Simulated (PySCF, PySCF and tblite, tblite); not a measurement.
# cyclobutanol (C₄H₈O): conformers and averaged spectra, part 2 of 3

PySCF and tblite. Atoms count from 0. Earlier steps stand in the parts before.

## 9. Single-point energy, conformer 2: PBE0/def2-TZVP

Job settings and geometry (Å):

```
{"job": {"xc": "PBE0", "basis": "def2-TZVP", "kind": "sp"}, "charge": 0, "multiplicity": 1}
O     -2.006944    -0.187826    -0.440012
C     -0.814524     0.013012     0.251444
C      0.241078     0.988662    -0.309969
C      1.314736    -0.037874     0.098033
C      0.211697    -1.113432     0.113162
H     -2.583492     0.565338    -0.277646
H     -0.997649     0.229505     1.323068
H      0.133273     1.039313    -1.404620
H      0.295548     2.009625     0.097846
H      2.167134    -0.185835    -0.579541
H      1.705451     0.160390     1.107842
H      0.093699    -1.579198    -0.877563
H      0.235605    -1.901195     0.880228
```

The program printed:

```text
coarse grid: 10392 points
cycle   1  E = -232.1750757826  dE =  5.900e-01  |g| = 6.457e-01  |ddm| = 2.559e+00
cycle   2  E = -232.1018667325  dE =  7.321e-02  |g| = 9.151e-01  |ddm| = 4.037e+00
cycle   3  E = -232.2563071357  dE = -1.544e-01  |g| = 7.060e-02  |ddm| = 3.181e+00
cycle   4  E = -232.2569855487  dE = -6.784e-04  |g| = 4.037e-02  |ddm| = 1.297e-01
cycle   5  E = -232.2573542072  dE = -3.687e-04  |g| = 4.946e-03  |ddm| = 5.529e-02
cycle   6  E = -232.2573591466  dE = -4.939e-06  |g| = 1.239e-03  |ddm| = 6.722e-03
final grid: 99016 points
cycle   7  E = -232.2484929235  dE = -5.771e-05  |g| = 9.759e-03  |ddm| = 6.249e-02
cycle   8  E = -232.2484736574  dE =  1.927e-05  |g| = 1.374e-02  |ddm| = 2.232e-02
cycle   9  E = -232.2485131890  dE = -3.953e-05  |g| = 9.662e-04  |ddm| = 1.631e-02
cycle  10  E = -232.2485133388  dE = -1.498e-07  |g| = 3.744e-04  |ddm| = 2.649e-03
cycle  11  E = -232.2485133666  dE = -2.779e-08  |g| = 5.206e-05  |ddm| = 7.576e-04
cycle  12  E = -232.2485133671  dE = -5.599e-10  |g| = 8.874e-06  |ddm| = 7.383e-05
converged SCF energy = -232.2485133671
```

Wall time 7.3 s (1 thread of Arm Neoverse V1, shared host); peak memory 0.85 GiB.

This run: HOMO -7.54 eV, LUMO 1.08 eV; dipole 1.48 D.

## 10. Couplings, conformer 1: B3LYP/pcJ-1

Job settings and geometry (Å):

```
{"job": {"xc": "B3LYP", "basis": "pcJ-1", "kind": "j"}, "charge": 0, "multiplicity": 1}
O      2.013783     0.532644    -0.464368
C      0.776055     0.473401     0.161590
C      0.188817    -0.875481     0.620304
C     -1.204985    -0.309522     0.289235
C     -0.522754     0.721087    -0.630207
H      1.991523    -0.063397    -1.220974
H      0.831781     1.167797     1.015759
H      0.470578    -1.670201    -0.091957
H      0.402930    -1.228278     1.640633
H     -1.942850    -0.989671    -0.159416
H     -1.666417     0.170877     1.165526
H     -0.420094     0.326384    -1.655856
H     -0.922757     1.744847    -0.687995
```

The program printed:

```text
coarse grid: 10392 points
cycle   1  E = -232.2998282579  dE =  5.362e-01  |g| = 6.978e-01  |ddm| = 2.734e+00
cycle   2  E = -232.2160495894  dE =  8.378e-02  |g| = 9.896e-01  |ddm| = 1.280e+00
cycle   3  E = -232.3921020847  dE = -1.761e-01  |g| = 8.405e-02  |ddm| = 8.045e-01
cycle   4  E = -232.3930112679  dE = -9.092e-04  |g| = 4.925e-02  |ddm| = 9.197e-02
cycle   5  E = -232.3935531096  dE = -5.418e-04  |g| = 6.279e-03  |ddm| = 4.180e-02
cycle   6  E = -232.3935606417  dE = -7.532e-06  |g| = 1.251e-03  |ddm| = 6.744e-03
final grid: 99016 points
cycle   7  E = -232.4458434832  dE = -1.161e-04  |g| = 6.554e-03  |ddm| = 1.975e-02
cycle   8  E = -232.4458343581  dE =  9.125e-06  |g| = 8.969e-03  |ddm| = 1.164e-02
cycle   9  E = -232.4458528439  dE = -1.849e-05  |g| = 8.376e-04  |ddm| = 7.078e-03
cycle  10  E = -232.4458528898  dE = -4.590e-08  |g| = 6.551e-04  |ddm| = 9.951e-04
cycle  11  E = -232.4458529629  dE = -7.309e-08  |g| = 2.964e-05  |ddm| = 4.478e-04
cycle  12  E = -232.4458529630  dE = -1.699e-10  |g| = 7.212e-06  |ddm| = 3.927e-05
converged SCF energy = -232.4458529630

Indirect spin-spin couplings (Hz)
  i      j    bonds     total        FC       PSO       DSO        SD
  0 O    1 C    1     23.236    22.665     0.688    -0.117         -
  0 O    2 C    2     -0.067    -0.374     0.287     0.020         -
  0 O    3 C    3     -1.763    -2.116     0.299     0.054         -
  0 O    4 C    2     -0.020    -0.329     0.289     0.020         -
  0 O    5 H    1    -71.865   -58.769   -12.744    -0.351         -
  0 O    6 H    2    -18.181   -17.781    -0.487     0.087         -
  0 O    7 H    3     -2.986    -2.798    -0.213     0.025         -
  0 O    8 H    3     -0.309    -0.342    -0.125     0.158         -
  0 O    9 H    4     -0.574    -0.688    -0.102     0.215         -
  0 O   10 H    4      0.296     0.103    -0.028     0.221         -
  0 O   11 H    3     -2.987    -2.797    -0.215     0.025         -
  0 O   12 H    3     -0.308    -0.341    -0.125     0.159         -
  1 C    2 C    1     30.534    30.212     0.065     0.256         -
  1 C    3 C    2     -5.386    -5.396    -0.062     0.072         -
  1 C    4 C    1     30.510    30.187     0.067     0.256         -
  1 C    5 H    2     -3.267    -3.182     0.366    -0.450         -
  1 C    6 H    1    152.436   151.416    -0.183     1.202         -
  1 C    7 H    2     -5.936    -6.127     0.205    -0.014         -
  1 C    8 H    2     -2.781    -2.821     0.179    -0.138         -
  1 C    9 H    3     16.978    17.048     0.382    -0.452         -
  1 C   10 H    3      1.330     1.280     0.102    -0.052         -
  1 C   11 H    2     -5.914    -6.106     0.206    -0.014         -
  1 C   12 H    2     -2.762    -2.803     0.179    -0.138         -
  2 C    3 C    1     29.292    28.620     0.469     0.203         -
  2 C    4 C    2     -3.902    -3.788    -0.151     0.037         -
  2 C    5 H    3      0.689     0.550     0.153    -0.015         -
  2 C    6 H    2     -1.645    -1.691     0.133    -0.087         -
  2 C    7 H    1    134.005   132.224     0.886     0.895         -
  2 C    8 H    1    146.611   145.110     0.683     0.817         -
  2 C    9 H    2     -2.473    -2.577     0.353    -0.249         -
  2 C   10 H    2     -3.565    -3.712     0.308    -0.161         -
  2 C   11 H    3      1.749     1.808     0.070    -0.129         -
  2 C   12 H    3     15.327    15.435     0.424    -0.531         -
  3 C    4 C    1     29.294    28.623     0.468     0.203         -
  3 C    5 H    4     -0.790    -0.716     0.178    -0.252         -
  3 C    6 H    3      0.837     0.791     0.147    -0.101         -
  3 C    7 H    2     -4.710    -4.909     0.344    -0.145         -
  3 C    8 H    2     -1.744    -1.856     0.386    -0.274         -
  3 C    9 H    1    147.528   146.003     0.742     0.782         -
  3 C   10 H    1    138.951   137.270     0.864     0.816         -
  3 C   11 H    2     -4.719    -4.918     0.343    -0.144         -
  3 C   12 H    2     -1.752    -1.864     0.385    -0.274         -
  4 C    5 H    3      0.769     0.631     0.149    -0.011         -
  4 C    6 H    2     -1.668    -1.714     0.133    -0.087         -
  4 C    7 H    3      1.758     1.816     0.070    -0.129         -
  4 C    8 H    3     15.335    15.443     0.424    -0.531         -
  4 C    9 H    2     -2.468    -2.571     0.352    -0.249         -
  4 C   10 H    2     -3.555    -3.702     0.308    -0.161         -
  4 C   11 H    1    133.952   132.171     0.887     0.895         -
  4 C   12 H    1    146.615   145.115     0.683     0.817         -
  5 H    6 H    3     17.694    17.843     4.400    -4.549         -
  5 H    8 H    4     -0.234    -0.085     1.335    -1.484         -
  5 H    9 H    5     -0.347    -0.245     0.688    -0.790         -
  5 H   12 H    4     -0.239    -0.091     1.322    -1.471         -
  6 H    7 H    3      9.497     9.606     2.570    -2.679         -
  6 H    8 H    3      7.550     7.591    -0.011    -0.030         -
  6 H    9 H    4     -1.485    -1.393     2.070    -2.162         -
  6 H   10 H    4     -0.161    -0.124    -0.612     0.575         -
  6 H   11 H    3      9.487     9.596     2.569    -2.678         -
  6 H   12 H    3      7.549     7.591    -0.013    -0.029         -
  7 H    8 H    2    -11.953   -12.129     2.348    -2.172         -
  7 H    9 H    3     10.473    10.534     0.068    -0.129         -
  7 H   10 H    3     12.017    12.088     2.591    -2.662         -
  7 H   11 H    4     -0.266    -0.201    -0.626     0.561         -
  7 H   12 H    4     -1.027    -0.900     2.070    -2.198         -
  8 H    9 H    3      1.407     1.518     1.625    -1.736         -
  8 H   10 H    3      8.397     8.471     0.182    -0.256         -
  8 H   11 H    4     -1.030    -0.902     2.070    -2.198         -
  8 H   12 H    4      6.055     6.155     1.894    -1.995         -
  9 H   10 H    2    -12.372   -12.508     2.472    -2.336         -
  9 H   11 H    3     10.469    10.530     0.066    -0.127         -
  9 H   12 H    3      1.409     1.520     1.624    -1.735         -
 10 H   11 H    3     12.002    12.074     2.590    -2.662         -
 10 H   12 H    3      8.395     8.470     0.182    -0.256         -
 11 H   12 H    2    -11.959   -12.135     2.348    -2.172         -
```

Wall time 20 s (1 thread of Arm Neoverse V1, shared host); peak memory 0.82 GiB.

This run: HOMO -7.30 eV, LUMO 1.05 eV; dipole 1.57 D.

## 11. Couplings, conformer 2: B3LYP/pcJ-1

Job settings and geometry (Å):

```
{"job": {"xc": "B3LYP", "basis": "pcJ-1", "kind": "j"}, "charge": 0, "multiplicity": 1}
O     -2.006944    -0.187826    -0.440012
C     -0.814524     0.013012     0.251444
C      0.241078     0.988662    -0.309969
C      1.314736    -0.037874     0.098033
C      0.211697    -1.113432     0.113162
H     -2.583492     0.565338    -0.277646
H     -0.997649     0.229505     1.323068
H      0.133273     1.039313    -1.404620
H      0.295548     2.009625     0.097846
H      2.167134    -0.185835    -0.579541
H      1.705451     0.160390     1.107842
H      0.093699    -1.579198    -0.877563
H      0.235605    -1.901195     0.880228
```

The program printed:

```text
coarse grid: 10392 points
cycle   1  E = -232.2967574211  dE =  5.410e-01  |g| = 7.071e-01  |ddm| = 2.737e+00
cycle   2  E = -232.1990700675  dE =  9.769e-02  |g| = 1.028e+00  |ddm| = 1.568e+00
cycle   3  E = -232.3917277846  dE = -1.927e-01  |g| = 7.680e-02  |ddm| = 1.042e+00
cycle   4  E = -232.3923911521  dE = -6.634e-04  |g| = 4.944e-02  |ddm| = 9.213e-02
cycle   5  E = -232.3929367787  dE = -5.456e-04  |g| = 5.772e-03  |ddm| = 4.315e-02
cycle   6  E = -232.3929431338  dE = -6.355e-06  |g| = 1.214e-03  |ddm| = 6.068e-03
final grid: 99016 points
cycle   7  E = -232.4452090520  dE = -1.151e-04  |g| = 6.587e-03  |ddm| = 1.809e-02
cycle   8  E = -232.4452002184  dE =  8.834e-06  |g| = 8.908e-03  |ddm| = 1.202e-02
cycle   9  E = -232.4452186052  dE = -1.839e-05  |g| = 7.137e-04  |ddm| = 7.210e-03
cycle  10  E = -232.4452186281  dE = -2.299e-08  |g| = 6.199e-04  |ddm| = 1.085e-03
cycle  11  E = -232.4452186940  dE = -6.586e-08  |g| = 3.756e-05  |ddm| = 5.023e-04
cycle  12  E = -232.4452186943  dE = -2.723e-10  |g| = 6.824e-06  |ddm| = 4.713e-05
converged SCF energy = -232.4452186943

Indirect spin-spin couplings (Hz)
  i      j    bonds     total        FC       PSO       DSO        SD
  0 O    1 C    1     22.975    22.936     0.158    -0.119         -
  0 O    2 C    2     -0.731    -1.068     0.321     0.017         -
  0 O    3 C    3     -4.568    -4.758     0.142     0.049         -
  0 O    4 C    2     -9.810    -9.862     0.049     0.003         -
  0 O    5 H    1    -72.007   -58.847   -12.828    -0.332         -
  0 O    6 H    2     -2.591    -2.352    -0.419     0.180         -
  0 O    7 H    3     -2.410    -2.400     0.010    -0.021         -
  0 O    8 H    3      0.036     0.010    -0.155     0.182         -
  0 O    9 H    4     -1.584    -1.656    -0.123     0.195         -
  0 O   11 H    3     -4.240    -4.110    -0.053    -0.077         -
  0 O   12 H    3     -0.575    -0.556    -0.158     0.139         -
  1 C    2 C    1     30.483    30.108     0.118     0.256         -
  1 C    3 C    2     -5.775    -5.756    -0.089     0.070         -
  1 C    4 C    1     34.386    34.075     0.053     0.258         -
  1 C    5 H    2     -3.026    -2.942     0.402    -0.486         -
  1 C    6 H    1    146.012   144.894    -0.087     1.205         -
  1 C    7 H    2     -6.388    -6.596     0.205     0.002         -
  1 C    8 H    2     -2.078    -2.117     0.180    -0.140         -
  1 C    9 H    3     16.965    17.051     0.368    -0.453         -
  1 C   10 H    3      1.159     1.124     0.096    -0.060         -
  1 C   11 H    2     -6.870    -7.067     0.201    -0.004         -
  1 C   12 H    2     -2.959    -2.985     0.170    -0.143         -
  2 C    3 C    1     29.118    28.373     0.542     0.203         -
  2 C    4 C    2     -5.737    -5.654    -0.121     0.038         -
  2 C    5 H    3      0.235     0.278     0.130    -0.173         -
  2 C    6 H    2      1.531     1.496     0.122    -0.087         -
  2 C    7 H    1    138.414   136.786     0.739     0.890         -
  2 C    8 H    1    143.553   141.957     0.773     0.822         -
  2 C    9 H    2     -2.542    -2.664     0.370    -0.248         -
  2 C   10 H    2     -3.865    -4.028     0.325    -0.163         -
  2 C   11 H    3      1.824     1.875     0.073    -0.125         -
  2 C   12 H    3     14.524    14.629     0.427    -0.532         -
  3 C    4 C    1     29.358    28.565     0.589     0.204         -
  3 C    6 H    3      0.609     0.570     0.146    -0.107         -
  3 C    7 H    2     -4.719    -4.921     0.352    -0.151         -
  3 C    8 H    2     -1.909    -2.039     0.397    -0.267         -
  3 C    9 H    1    147.898   146.392     0.723     0.782         -
  3 C   10 H    1    138.381   136.692     0.873     0.816         -
  3 C   11 H    2     -4.701    -4.901     0.350    -0.150         -
  3 C   12 H    2     -1.792    -1.920     0.400    -0.273         -
  4 C    5 H    3     11.291    11.361     0.648    -0.717         -
  4 C    6 H    2     -2.655    -2.705     0.138    -0.088         -
  4 C    7 H    3      1.729     1.768     0.087    -0.125         -
  4 C    8 H    3     13.803    13.907     0.425    -0.529         -
  4 C    9 H    2     -2.555    -2.682     0.371    -0.244         -
  4 C   10 H    2     -3.837    -4.004     0.327    -0.160         -
  4 C   11 H    1    138.414   136.811     0.700     0.903         -
  4 C   12 H    1    146.099   144.578     0.690     0.832         -
  5 H    6 H    3      2.646     2.818     0.325    -0.497         -
  5 H    7 H    4     -0.451    -0.269     0.438    -0.620         -
  5 H    8 H    4     -0.264    -0.145     0.158    -0.277         -
  5 H   11 H    4     -0.233    -0.103     2.534    -2.664         -
  5 H   12 H    4     -0.237    -0.085     2.177    -2.330         -
  6 H    7 H    3      8.441     8.538     2.562    -2.659         -
  6 H    8 H    3      6.753     6.797    -0.011    -0.032         -
  6 H    9 H    4     -1.280    -1.186     2.068    -2.163         -
  6 H   11 H    3      9.126     9.229     2.589    -2.692         -
  6 H   12 H    3      8.016     8.066    -0.040    -0.010         -
  7 H    8 H    2    -11.132   -11.297     2.418    -2.253         -
  7 H    9 H    3     10.551    10.610     0.087    -0.146         -
  7 H   10 H    3     12.341    12.408     2.608    -2.675         -
  7 H   11 H    4     -0.253    -0.194    -0.666     0.608         -
  7 H   12 H    4     -0.987    -0.867     2.096    -2.216         -
  8 H    9 H    3      1.423     1.530     1.630    -1.737         -
  8 H   10 H    3      8.690     8.758     0.164    -0.233         -
  8 H   11 H    4     -0.949    -0.821     2.083    -2.211         -
  8 H   12 H    4      5.749     5.851     1.888    -1.990         -
  9 H   10 H    2    -12.053   -12.188     2.478    -2.343         -
  9 H   11 H    3     10.700    10.760     0.087    -0.146         -
  9 H   12 H    3      1.443     1.549     1.637    -1.742         -
 10 H   11 H    3     12.528    12.595     2.607    -2.674         -
 10 H   12 H    3      8.550     8.623     0.179    -0.252         -
 11 H   12 H    2    -11.888   -12.044     2.377    -2.220         -
```

Run time: 20 s. Hardware: 1 thread of Arm Neoverse V1, shared host; peak memory 0.86 GiB.

In short: HOMO -7.25 eV, LUMO 1.00 eV; dipole 1.53 D.

[end of part 2 of 3]
